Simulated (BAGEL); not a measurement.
# C6H10 (SMILES C1CC2CC2C1) at 3 levels

Aim: a comparison of 3 runs (B3LYP/6-31G*, PBE0/6-31G*, RI-MP2/6-31G*) of C6H10. 

The calculation is run with BAGEL 1.2.2.

1 further run of the same task is left out (set aside as unsound or not needed).

**1. The system as given**

C6H10: 16 atoms, total charge 0, spin state singlet. As SMILES, `C1CC2CC2C1`. The shape is that of a PBE0-D4/def2-TZVP optimisation. 

Some bond lengths: C1–C2 1.534 Å, C2–C3 1.512 Å, C3–C4 1.499 Å, C3–C5 1.504 Å, C4–C5 1.499 Å, C1–C6 1.534 Å, C5–C6 1.512 Å, C1–H7 1.091 Å, C1–H8 1.093 Å, C2–H9 1.094 Å, C2–H10 1.095 Å, C3–H11 1.084 Å, C4–H12 1.084 Å, C4–H13 1.083 Å, C5–H14 1.084 Å, C6–H15 1.095 Å. Some angles: C1–C2–C3 104.7°, C2–C1–C6 105.1°, C2–C3–C4 117.4°, C2–C3–C5 107.9°, C4–C3–C5 59.9°, C3–C4–C5 60.2°, C3–C5–C4 59.9°, C3–C5–C6 107.9°, C4–C5–C6 117.4°, C1–C6–C5 104.7°.

**2. A single-point energy at B3LYP/6-31G(d) (density fitting with cc-pvqz-jkfit, spherical functions) (run 1)**

calc.json reads:

```json
{ "bagel": [

{
  "title": "molecule",
  "basis": "6-31gs.json",
  "df_basis": "cc-pvqz-jkfit",
  "angstrom": true,
  "geometry": [
    { "atom": "C", "xyz": [   -0.902330,    0.935380,    0.453220 ] },
    { "atom": "C", "xyz": [    0.385140,    0.558530,    1.196960 ] },
    { "atom": "C", "xyz": [    1.020820,   -0.514800,    0.343250 ] },
    { "atom": "C", "xyz": [    0.132360,   -1.613760,   -0.156930 ] },
    { "atom": "C", "xyz": [    0.417320,   -0.430540,   -1.032180 ] },
    { "atom": "C", "xyz": [   -0.591810,    0.694900,   -1.029500 ] },
    { "atom": "H", "xyz": [   -1.217000,    1.960950,    0.654120 ] },
    { "atom": "H", "xyz": [   -1.723020,    0.289280,    0.773770 ] },
    { "atom": "H", "xyz": [    0.190970,    0.236930,    2.224250 ] },
    { "atom": "H", "xyz": [    1.060890,    1.418710,    1.248780 ] },
    { "atom": "H", "xyz": [    2.074350,   -0.730720,    0.475270 ] },
    { "atom": "H", "xyz": [   -0.857680,   -1.728970,    0.270430 ] },
    { "atom": "H", "xyz": [    0.609250,   -2.548790,   -0.423470 ] },
    { "atom": "H", "xyz": [    1.025220,   -0.584220,   -1.915830 ] },
    { "atom": "H", "xyz": [   -0.132960,    1.585340,   -1.471970 ] },
    { "atom": "H", "xyz": [   -1.491530,    0.471760,   -1.610170 ] }
  ]
},
{ "title": "ks", "xc_func": "b3lyp", "charge": 0 },
{ "title": "print", "file": "orbitals.molden", "orbitals": true }

]}
```

The basis set 6-31G* is read from a file made from the Basis Set Exchange's data (not shown).

The run is started by

```
$ BAGEL_NUM_THREADS=1 BAGEL calc.json > calc.out
```

The program printed:

```text
* using 1 threads per process

  ===============================================================
  ===============================================================

  *** Geometry ***

  { "atom" : "C", "xyz" : [     -1.705157,      1.767612,      0.856462 ] },
  { "atom" : "C", "xyz" : [      0.727809,      1.055469,      2.261927 ] },
  { "atom" : "C", "xyz" : [      1.929070,     -0.972831,      0.648648 ] },
  { "atom" : "C", "xyz" : [      0.250124,     -3.049564,     -0.296555 ] },
  { "atom" : "C", "xyz" : [      0.788621,     -0.813603,     -1.950538 ] },
  { "atom" : "C", "xyz" : [     -1.118359,      1.313171,     -1.945473 ] },
  { "atom" : "H", "xyz" : [     -2.299797,      3.705658,      1.236108 ] },
  { "atom" : "H", "xyz" : [     -3.256036,      0.546660,      1.462213 ] },
  { "atom" : "H", "xyz" : [      0.360881,      0.447733,      4.203223 ] },
  { "atom" : "H", "xyz" : [      2.004792,      2.680973,      2.359852 ] },
  { "atom" : "H", "xyz" : [      3.919953,     -1.380861,      0.898130 ] },
  { "atom" : "H", "xyz" : [     -1.620780,     -3.267280,      0.511039 ] },
  { "atom" : "H", "xyz" : [      1.151316,     -4.816515,     -0.800242 ] },
  { "atom" : "H", "xyz" : [      1.937385,     -1.104016,     -3.620394 ] },
  { "atom" : "H", "xyz" : [     -0.251258,      2.995858,     -2.781620 ] },
  { "atom" : "H", "xyz" : [     -2.818583,      0.891497,     -3.042780 ] },

  Number of auxiliary basis functions:     1146

  Since a DF basis is specified, we compute 2- and 3-index integrals:
    o Being stored without compression. Storage requirement is 0.099 GB

  Number of basis functions:      104
  Number of electrons      :       46

    * METHOD: MOLECULE                             2.09

  *** Kohn-Sham DFT ***

    * Removing 37241 points whose weight is below 1.00e-10
    * Grid points: 201255

  === Nuclear Repulsion ===
   245.6720170279

       - DIIS with orbital gradients will be used.

  === KS iteration (b3lyp / 6-31gs.json) ===
      0       -185.73181918          0.17163135           1.12
      1       -193.54419026          0.11202509           1.08
      2       -190.92835183          0.17780646           1.07
      3       -223.62862797          0.11085922           1.09
      4       -223.12947081          0.12171775           1.09
      5       -224.94535092          0.11305102           1.08
      6       -224.93453153          0.11309819           1.08
      7       -206.44317188          0.14924138           1.09
      8       -234.31561117          0.01909022           1.11
      9       -234.53092939          0.01201967           1.08
     10       -234.62040983          0.00283669           1.09
     11       -234.62491915          0.00124474           1.10
     12       -234.62600947          0.00023692           1.10
     13       -234.62605246          0.00003625           1.09
     14       -234.62605331          0.00001369           1.12
     15       -234.62605344          0.00000493           1.10
     16       -234.62605345          0.00000194           1.09
     17       -234.62605346          0.00000061           1.09
     18       -234.62605346          0.00000017           1.09
     19       -234.62605346          0.00000006           1.12
     20       -234.62605346          0.00000001           1.08
     21       -234.62605346          0.00000001           1.09
    * SCF iteration converged.

    * Permanent dipole moment:
           (   -0.031152,    -0.059537,     0.010038) a.u.

    * METHOD: KS                                  26.15

    * METHOD: PRINT                                0.03

  ===============================================================
```

It took 29 s on 1 thread of Arm Neoverse V1, shared host; peak memory 0.95 GiB.

**3. The energy at PBE0/6-31G(d) (density fitting with cc-pvqz-jkfit, spherical functions) (run 2)**

input.json reads:

```json
{ "bagel" : [

{
  "title" : "molecule",
  "basis" : "6-31gs.json",
  "df_basis" : "cc-pvqz-jkfit",
  "angstrom" : "true",
  "geometry" : [
    { "atom" : "C", "xyz" : [   -0.902330,    0.935380,    0.453220 ] },
    { "atom" : "C", "xyz" : [    0.385140,    0.558530,    1.196960 ] },
    { "atom" : "C", "xyz" : [    1.020820,   -0.514800,    0.343250 ] },
    { "atom" : "C", "xyz" : [    0.132360,   -1.613760,   -0.156930 ] },
    { "atom" : "C", "xyz" : [    0.417320,   -0.430540,   -1.032180 ] },
    { "atom" : "C", "xyz" : [   -0.591810,    0.694900,   -1.029500 ] },
    { "atom" : "H", "xyz" : [   -1.217000,    1.960950,    0.654120 ] },
    { "atom" : "H", "xyz" : [   -1.723020,    0.289280,    0.773770 ] },
    { "atom" : "H", "xyz" : [    0.190970,    0.236930,    2.224250 ] },
    { "atom" : "H", "xyz" : [    1.060890,    1.418710,    1.248780 ] },
    { "atom" : "H", "xyz" : [    2.074350,   -0.730720,    0.475270 ] },
    { "atom" : "H", "xyz" : [   -0.857680,   -1.728970,    0.270430 ] },
    { "atom" : "H", "xyz" : [    0.609250,   -2.548790,   -0.423470 ] },
    { "atom" : "H", "xyz" : [    1.025220,   -0.584220,   -1.915830 ] },
    { "atom" : "H", "xyz" : [   -0.132960,    1.585340,   -1.471970 ] },
    { "atom" : "H", "xyz" : [   -1.491530,    0.471760,   -1.610170 ] }
  ]
},
{
  "title" : "ks",
  "xc_func" : "pbe0",
  "charge" : 0
},
{
  "title" : "print",
  "file" : "orbitals.molden",
  "orbitals" : "true"
}

]}
```

The basis set 6-31G* is read from a file made from the Basis Set Exchange's data (not shown).

The run is started by

```
$ BAGEL_NUM_THREADS=1 BAGEL input.json > input.out
```

The program printed:

```text
* using 1 threads per process

  ===============================================================
  ===============================================================

  *** Geometry ***

  { "atom" : "C", "xyz" : [     -1.705157,      1.767612,      0.856462 ] },
  { "atom" : "C", "xyz" : [      0.727809,      1.055469,      2.261927 ] },
  { "atom" : "C", "xyz" : [      1.929070,     -0.972831,      0.648648 ] },
  { "atom" : "C", "xyz" : [      0.250124,     -3.049564,     -0.296555 ] },
  { "atom" : "C", "xyz" : [      0.788621,     -0.813603,     -1.950538 ] },
  { "atom" : "C", "xyz" : [     -1.118359,      1.313171,     -1.945473 ] },
  { "atom" : "H", "xyz" : [     -2.299797,      3.705658,      1.236108 ] },
  { "atom" : "H", "xyz" : [     -3.256036,      0.546660,      1.462213 ] },
  { "atom" : "H", "xyz" : [      0.360881,      0.447733,      4.203223 ] },
  { "atom" : "H", "xyz" : [      2.004792,      2.680973,      2.359852 ] },
  { "atom" : "H", "xyz" : [      3.919953,     -1.380861,      0.898130 ] },
  { "atom" : "H", "xyz" : [     -1.620780,     -3.267280,      0.511039 ] },
  { "atom" : "H", "xyz" : [      1.151316,     -4.816515,     -0.800242 ] },
  { "atom" : "H", "xyz" : [      1.937385,     -1.104016,     -3.620394 ] },
  { "atom" : "H", "xyz" : [     -0.251258,      2.995858,     -2.781620 ] },
  { "atom" : "H", "xyz" : [     -2.818583,      0.891497,     -3.042780 ] },

  Number of auxiliary basis functions:     1146

  Since a DF basis is specified, we compute 2- and 3-index integrals:
    o Being stored without compression. Storage requirement is 0.099 GB

  Number of basis functions:      104
  Number of electrons      :       46

    * METHOD: MOLECULE                             2.06

  *** Kohn-Sham DFT ***

    * Removing 37241 points whose weight is below 1.00e-10
    * Grid points: 201255

  === Nuclear Repulsion ===
   245.6720170279

       - DIIS with orbital gradients will be used.

  === KS iteration (pbe0 / 6-31gs.json) ===
      0       -185.40307737          0.17116658           1.08
      1       -192.79136825          0.11171110           1.07
      2       -191.75220837          0.17532952           1.07
      3       -224.06030381          0.10686641           1.06
      4       -224.38586777          0.11094511           1.06
      5       -229.30050243          0.08639375           1.07
      6       -229.74678695          0.08351551           1.05
      7       -226.59694237          0.09430242           1.06
      8       -234.27222282          0.01008036           1.05
      9       -234.33858079          0.00370258           1.07
     10       -234.34541094          0.00112458           1.06
     11       -234.34622226          0.00034712           1.05
     12       -234.34630761          0.00006510           1.06
     13       -234.34631031          0.00001686           1.05
     14       -234.34631044          0.00000966           1.05
     15       -234.34631050          0.00000081           1.07
     16       -234.34631050          0.00000033           1.06
     17       -234.34631050          0.00000016           1.07
     18       -234.34631050          0.00000003           1.07
     19       -234.34631050          0.00000001           1.08
     20       -234.34631050          0.00000000           1.08
    * SCF iteration converged.

    * Permanent dipole moment:
           (   -0.030796,    -0.063809,     0.009615) a.u.

    * METHOD: KS                                  24.42

    * METHOD: PRINT                                0.03

  ===============================================================
```

Wall time 27 s (1 thread of Arm Neoverse V1, shared host); peak memory 0.95 GiB.

**4. A single-point energy at RI-MP2/6-31G(d) (density fitting with cc-pvqz-jkfit, spherical functions) (run 3)**

input.json reads:

```json
{ "bagel" : [

{
  "title" : "molecule",
  "basis" : "6-31gs.json",
  "df_basis" : "cc-pvqz-jkfit",
  "angstrom" : true,
  "geometry" : [
    { "atom" : "C", "xyz" : [      -0.902330,       0.935380,       0.453220 ] },
    { "atom" : "C", "xyz" : [       0.385140,       0.558530,       1.196960 ] },
    { "atom" : "C", "xyz" : [       1.020820,      -0.514800,       0.343250 ] },
    { "atom" : "C", "xyz" : [       0.132360,      -1.613760,      -0.156930 ] },
    { "atom" : "C", "xyz" : [       0.417320,      -0.430540,      -1.032180 ] },
    { "atom" : "C", "xyz" : [      -0.591810,       0.694900,      -1.029500 ] },
    { "atom" : "H", "xyz" : [      -1.217000,       1.960950,       0.654120 ] },
    { "atom" : "H", "xyz" : [      -1.723020,       0.289280,       0.773770 ] },
    { "atom" : "H", "xyz" : [       0.190970,       0.236930,       2.224250 ] },
    { "atom" : "H", "xyz" : [       1.060890,       1.418710,       1.248780 ] },
    { "atom" : "H", "xyz" : [       2.074350,      -0.730720,       0.475270 ] },
    { "atom" : "H", "xyz" : [      -0.857680,      -1.728970,       0.270430 ] },
    { "atom" : "H", "xyz" : [       0.609250,      -2.548790,      -0.423470 ] },
    { "atom" : "H", "xyz" : [       1.025220,      -0.584220,      -1.915830 ] },
    { "atom" : "H", "xyz" : [      -0.132960,       1.585340,      -1.471970 ] },
    { "atom" : "H", "xyz" : [      -1.491530,       0.471760,      -1.610170 ] }
  ]
},

{
  "title" : "hf"
},

{
  "title" : "mp2",
  "ncore" : 6
}

]}
```

The basis set 6-31G* is read from a file made from the Basis Set Exchange's data (not shown).

The run is started by

```
$ BAGEL_NUM_THREADS=1 BAGEL input.json > input.out
```

The program printed:

```text
* using 1 threads per process

  ===============================================================
  ===============================================================

  *** Geometry ***

  { "atom" : "C", "xyz" : [     -1.705157,      1.767612,      0.856462 ] },
  { "atom" : "C", "xyz" : [      0.727809,      1.055469,      2.261927 ] },
  { "atom" : "C", "xyz" : [      1.929070,     -0.972831,      0.648648 ] },
  { "atom" : "C", "xyz" : [      0.250124,     -3.049564,     -0.296555 ] },
  { "atom" : "C", "xyz" : [      0.788621,     -0.813603,     -1.950538 ] },
  { "atom" : "C", "xyz" : [     -1.118359,      1.313171,     -1.945473 ] },
  { "atom" : "H", "xyz" : [     -2.299797,      3.705658,      1.236108 ] },
  { "atom" : "H", "xyz" : [     -3.256036,      0.546660,      1.462213 ] },
  { "atom" : "H", "xyz" : [      0.360881,      0.447733,      4.203223 ] },
  { "atom" : "H", "xyz" : [      2.004792,      2.680973,      2.359852 ] },
  { "atom" : "H", "xyz" : [      3.919953,     -1.380861,      0.898130 ] },
  { "atom" : "H", "xyz" : [     -1.620780,     -3.267280,      0.511039 ] },
  { "atom" : "H", "xyz" : [      1.151316,     -4.816515,     -0.800242 ] },
  { "atom" : "H", "xyz" : [      1.937385,     -1.104016,     -3.620394 ] },
  { "atom" : "H", "xyz" : [     -0.251258,      2.995858,     -2.781620 ] },
  { "atom" : "H", "xyz" : [     -2.818583,      0.891497,     -3.042780 ] },

  Number of auxiliary basis functions:     1146

  Since a DF basis is specified, we compute 2- and 3-index integrals:
    o Being stored without compression. Storage requirement is 0.099 GB

  Number of basis functions:      104
  Number of electrons      :       46

    * METHOD: MOLECULE                             2.07

  *** RHF ***

  === Nuclear Repulsion ===
   245.6720170279

      * DIIS with orbital gradients will be used.

  === RHF iteration (6-31gs.json) ===
      0       -232.83908190          0.01396574           0.35
      1       -232.97440181          0.00581151           0.34
      2       -232.99681937          0.00200898           0.35
      3       -232.99943843          0.00020112           0.35
      4       -232.99947367          0.00005553           0.35
      5       -232.99947640          0.00001111           0.35
      6       -232.99947655          0.00000303           0.35
      7       -232.99947656          0.00000071           0.35
      8       -232.99947656          0.00000025           0.34
      9       -232.99947656          0.00000010           0.35
     10       -232.99947656          0.00000003           0.35
     11       -232.99947656          0.00000001           0.34
    * SCF iteration converged.

    * Permanent dipole moment:
           (   -0.037132,    -0.053159,     0.013033) a.u.

    * METHOD: HF                                   4.86

  *** RHF ***

  === Nuclear Repulsion ===
   245.6720170279

      * DIIS with orbital gradients will be used.

  === RHF iteration (6-31gs.json) ===
      0       -232.99947656          0.00000000           0.34
    * SCF iteration converged.

    * Permanent dipole moment:
           (   -0.037132,    -0.053159,     0.013032) a.u.

  === DF-MP2 calculation ===

    * freezing 6 orbitals
    * 3-index integral transformation done
    * assembly done

      MP2 correlation energy:   -0.7736423028      0.30

      MP2 total energy:       -233.7731188602

    * METHOD: MP2                                  1.02

  ===============================================================
```

It took 8.4 s on 1 thread of Arm Neoverse V1, shared host; peak memory 0.32 GiB.

**5. All runs side by side**

```
run                                                                    level  frozen core orbitals  energy (Eh)  dipole moment (D)  HOMO energy (eV)  LUMO energy (eV)  wall time
  1   B3LYP/6-31G* (density fitting with cc-pvqz-jkfit, spherical functions)                     –  -234.626053               0.17             -7.09              2.52       29 s
  2    PBE0/6-31G* (density fitting with cc-pvqz-jkfit, spherical functions)                     –  -234.346310               0.18             -7.34              2.83       27 s
  3  RI-MP2/6-31G* (density fitting with cc-pvqz-jkfit, spherical functions)                     6  -233.773119                  –                 –                 –      8.4 s
```

**6. Summary of results**

```
                                          quantity          value
                               run 3: total energy  -233.77312 Eh
run 3: correlation energy (6 core orbitals frozen)     -773.6 mEh
```

Totals of different functionals can't be ranked against each other. All runs together took 64 s, the longest 29 s.
